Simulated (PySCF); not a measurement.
Donors bound to In(H)3. Isolated molecules, 0 K electronic values unless said otherwise. One relaxed conformer stands for each flexible species; it need not be the lowest. Strings in code marks are SMILES.

Quantity: vertical ionisation energy (energy after one electron is removed minus that of the parent at the parent's geometry), in eV.

Level 1: B3LYP-D3(BJ)/def2-TZVP // PBE0-D4/def2-SVP (PySCF)
Level 2: minus the HOMO energy of B3LYP-D3(BJ)/def2-TZVP // PBE0-D4/def2-SVP (PySCF)
Level 3: minus the HOMO energy of PBE-D3(BJ)/def2-TZVP // PBE0-D4/def2-SVP (PySCF)
Level 4: minus the HOMO energy of PBE0-D4/def2-TZVP // PBE0-D4/def2-SVP (PySCF)

```
species            level 1  level 2  level 3  level 4
-----------------  -------  -------  -------  -------
`O`                  12.71     8.62     6.98     8.90
[In(H)3(H2O)]         9.82     7.36     6.35     7.53
`COC`                 9.96     7.21     5.85     7.43
[In(H)3(CH3OH)]       9.65     7.24     6.24     7.42
[In(H)3(O(CH3)2)]     9.50     7.22     6.22     7.39
```
